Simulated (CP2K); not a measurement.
# PM6 run of C2H3FS (SMILES FCC=S)

Aim: the vertical ionisation energy of C2H3FS at PM6, from 2 runs. 

The results are computed with CP2K 2026.2.

2 further runs of the same task are left out: 2 set aside as unsound or not needed.

### 1 The molecule

C2H3FS: 7 atoms, total charge 0, spin state singlet. As SMILES, `FCC=S`. The coordinates come from a GFN2-xTB relaxation. This is one conformer, not always the lowest.

Bond lengths: F1–C2 1.368 Å, C2–C3 1.486 Å, C3–S4 1.611 Å, C2–H5 1.098 Å, C2–H6 1.098 Å, C3–H7 1.086 Å. Angles: F1–C2–C3 111.3°, C2–C3–S4 123.4°, F1–C2–H5 107.3°, F1–C2–H6 107.4°, C3–C2–H5 110.9°, C3–C2–H6 111.2°, C2–C3–H7 115.5°, S4–C3–H7 121.1°, H5–C2–H6 108.6°.

### 2 The energy at PM6

File run.inp:

```
&force_eval
  method Quickstep
  &dft
    ! Quickstep
    &qs
      method PM6
      eps_default 1.0E-10
      &se
        &coulomb
          cutoff [angstrom] 50
          rc_range [angstrom] 0
        &end coulomb
        &exchange
          cutoff [angstrom] 50
          rc_range [angstrom] 0
        &end exchange
      &end se
    &end qs
    ! no periodic images
    &poisson
      periodic NONE
      poisson_solver ANALYTIC
    &end poisson
    &scf
      scf_guess ATOMIC
      eps_scf 1.0E-07
      max_scf 150
      added_mos 2
      &diagonalization
        algorithm STANDARD
      &end diagonalization
      &mixing
        method DIRECT_P_MIXING
        alpha 0.4
      &end mixing
    &end scf
    ! extra output
    &print
      &moments
        periodic F
        reference COM
        max_moment 1
      &end moments
      &mo ON
        energies T
        occupation_numbers T
        ndigits 6
        &each
          qs_scf 0
        &end each
        add_last NUMERIC
      &end mo
      &hirshfeld OFF
      &end hirshfeld
    &end print
  &end dft
  ! structure
  &subsys
    &cell
      abc 10.5 10.8 10.6
      periodic NONE
    &end cell
    &coord
      F     -1.242000     1.112510     0.434660
      C     -0.029280     0.480270     0.432290
      C      0.005780    -0.618490    -0.567900
      S      1.307480    -1.526770    -0.841980
      H      0.138690     0.093270     1.446290
      H      0.735460     1.237610     0.216180
      H     -0.916140    -0.778390    -1.119550
    &end coord
    &topology
      &center_coordinates
      &end center_coordinates
    &end topology
  &end subsys
&end force_eval
&global
  project run
  run_type ENERGY
  print_level MEDIUM
&end global
```

On the command line:

```bash
$ OMP_NUM_THREADS=1 cp2k.psmp -i run.inp > run.out 2>&1
```

The log of the run:

```text
CP2K| version string:                                       CP2K version 2026.2
[...]
 GLOBAL| Method name                                                        CP2K
[...]
 GLOBAL| Run type                                                         ENERGY
[...]
                             - Atoms:                                          7
[...]
                             - Spherical basis functions:                     24
[...]
 Number of electrons:                                                         24
[...]
     1 P_Mix/Diag. 0.40E+00    0.0     0.72526632       -29.4542974335 -2.95E+01
[...]
    28 DIIS/Diag.  0.96E-07    0.0     0.00000007       -34.1835142108 -9.95E-14
  *** SCF run converged in    28 steps ***
  Core-core repulsion energy [eV]:                           1383.30503719854642
  Core Hamiltonian energy [eV]:                             -1503.10491306677341
  Two-electron integral energy [eV]:                        -1620.76170177384734
  Electronic energy [eV]:                                   -2313.48576395369719
  Total energy [eV]:                                         -930.18072675515054
  Atomic reference energy [eV]:                               929.34221317043830
  Heat of formation [kcal/mol]:                               -19.33658415998773
[...]
 SE_DIPOLE| Moment [Debye]         -0.11607244      -0.38089844      -0.47305736
 SE_DIPOLE| Derivative [a.u.]       0.00000000       0.00000000       0.00000000
 ENERGY| Total FORCE_EVAL ( QS ) energy [hartree]            -34.183514210764159
[...]
```

Wall time 0.2 s (1 thread of Arm Neoverse V2, shared host).

### 3 The doublet cation

File qs.inp:

```
&FORCE_EVAL
    METHOD Quickstep
    &DFT
        CHARGE 1
        MULTIPLICITY 2
        UKS T
        &QS
            METHOD PM6
            EPS_DEFAULT 1.0E-10
            &SE
                &COULOMB
                    CUTOFF [angstrom] 50
                    RC_RANGE [angstrom] 0
                &END COULOMB
                &EXCHANGE
                    CUTOFF [angstrom] 50
                    RC_RANGE [angstrom] 0
                &END EXCHANGE
            &END SE
        &END QS
        ! no periodic images
        &POISSON
            PERIODIC NONE
            POISSON_SOLVER ANALYTIC
        &END POISSON
        ! SCF settings
        &SCF
            SCF_GUESS ATOMIC
            EPS_SCF 1.0E-07
            MAX_SCF 50
            &OT ON
                MINIMIZER DIIS
                PRECONDITIONER FULL_ALL
            &END OT
            &OUTER_SCF
                EPS_SCF 1.0E-07
                MAX_SCF 10
            &END OUTER_SCF
        &END SCF
        ! extra output
        &PRINT
            &MOMENTS
                PERIODIC F
                REFERENCE COM
                MAX_MOMENT 1
            &END MOMENTS
            &MO_CUBES
                NLUMO 5
                NHOMO -1
                WRITE_CUBE F
            &END MO_CUBES
            &HIRSHFELD OFF
            &END HIRSHFELD
        &END PRINT
    &END DFT
    &SUBSYS
        &CELL
            ABC [angstrom] 10.5 10.8 10.6
            PERIODIC NONE
        &END CELL
        &COORD
            F     -1.242000     1.112510     0.434660
            C     -0.029280     0.480270     0.432290
            C      0.005780    -0.618490    -0.567900
            S      1.307480    -1.526770    -0.841980
            H      0.138690     0.093270     1.446290
            H      0.735460     1.237610     0.216180
            H     -0.916140    -0.778390    -1.119550
        &END COORD
        &TOPOLOGY
            &CENTER_COORDINATES
            &END CENTER_COORDINATES
        &END TOPOLOGY
    &END SUBSYS
&END FORCE_EVAL

&GLOBAL
    PROJECT_NAME qs
    RUN_TYPE ENERGY
    PRINT_LEVEL MEDIUM
&END GLOBAL
```

On the command line:

```bash
$ OMP_NUM_THREADS=1 cp2k.psmp -i qs.inp -o qs.out
```

The log of the run:

```text
CP2K| version string:                                       CP2K version 2026.2
[...]
 GLOBAL| Method name                                                        CP2K
[...]
 GLOBAL| Run type                                                         ENERGY
[...]
                             - Atoms:                                          7
[...]
                             - Spherical basis functions:                     24
[...]
 Number of electrons:                                                         12
[...]
     1 OT DIIS     0.15E+00    0.0     0.19289367       -29.1502212284 -2.92E+01
[...]
    34 OT DIIS     0.15E+00    0.0     0.00000010       -33.8569138725 -7.28E-12
  *** SCF run converged in    34 steps ***
  Core-core repulsion energy [eV]:                           1383.30503719854642
  Core Hamiltonian energy [eV]:                             -1463.34136636069343
  Two-electron integral energy [eV]:                        -1682.51430084167987
  Electronic energy [eV]:                                   -2304.59851678153336
  Total energy [eV]:                                         -921.29347958298706
  Atomic reference energy [eV]:                               929.34221317043830
  Heat of formation [kcal/mol]:                               185.60822058533699
[...]
 SE_DIPOLE| Moment [Debye]         -3.77862976       3.71395422       1.66674828
 SE_DIPOLE| Derivative [a.u.]       0.00000000       0.00000000       0.00000000
 *** WARNING in qs_scf_post_se.F:140 :: Printing of MO cube files not ***
 *** implemented for Semi-Empirical method.                           ***
 ENERGY| Total FORCE_EVAL ( QS ) energy [hartree]            -33.856913872500868
[...]
```

Run time: 1.1 s. Hardware: 1 thread of Arm Neoverse V2, shared host.

### 4 Results

Level: PM6.

| quantity | value |
| --- | --- |
| singlet C2H3FS: total energy | -34.18351 Eh |
| singlet C2H3FS: dipole moment | 0.62 D |
| singlet C2H3FS: HOMO energy | -9.23 eV |
| singlet C2H3FS: LUMO energy | -1.41 eV |
| singlet C2H3FS: HOMO–LUMO gap | 7.82 eV |
| singlet C2H3FS: heat of formation | -19.3 kcal/mol |
| doublet cation: total energy | -33.85691 Eh |
| doublet cation: heat of formation | 185.6 kcal/mol |
| vertical ionisation energy (to the doublet cation) | 8.887 eV |

What this shows: The vertical ionisation energy comes to 8.89 eV (205 kcal/mol).
